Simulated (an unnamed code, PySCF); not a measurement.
System: C$_{4}$H$_{8}$N (charge 0, doublet). It need not be the lowest isomer of its formula. 
Coordinates optimised at B3LYP-D3(BJ)/def2-TZVP (unnamed code):
SMILES: N[C]1CCC1
```xyz
13

C     -1.5079     0.2756     0.3217
C     -0.6076    -0.9939     0.2447
C      0.5677    -0.0625     0.1244
C     -0.2929     1.1479    -0.1154
N      1.7800    -0.3454    -0.4991
H     -1.8453     0.4953     1.3333
H     -2.3652     0.2888    -0.3488
H     -0.7897    -1.5861    -0.6638
H     -0.6386    -1.6747     1.1003
H     -0.0919     2.0468     0.4746
H     -0.3445     1.4438    -1.1732
H      2.2104    -1.2114    -0.2040
H      2.4490     0.4123    -0.4770
```
Charge 0, spin multiplicity 2.


Quantity: enthalpy of formation at 298 K (from the atomisation energy, B3LYP-D3(BJ)/def2-TZVP harmonic zero-point and thermal terms from PySCF, and the atoms' enthalpies of formation in the G2/97 table; no spin-orbit terms, and no core term in the frozen-core levels), in kJ/mol. Cores are frozen in the correlated levels unless marked. Open shells are spin-unrestricted. No spin-orbit coupling. Non-relativistic. The coupled-cluster limit lacks core correlation, which all-electron functionals hold. CBS(X,Y): correlation extrapolated as X^-3; Hartree-Fock from the larger set. [CCSD(T)-MP2]/basis is that difference in the basis named.

```json
[
 {"level": "HF/6-31G", "program": "unnamed code", "enthalpy of formation at 298 K (kJ/mol)": "1826.4"},
 {"level": "HF-D4/def2-TZVPD", "program": "PySCF + dftd4", "enthalpy of formation at 298 K (kJ/mol)": "1523.3"}
]
```

Q: Predict the RI-MP2/CBS(cc-pVTZ,cc-pVQZ)+[CCSD(T)-MP2]/cc-pVTZ result (unnamed code).

A: 223.2 kJ/mol
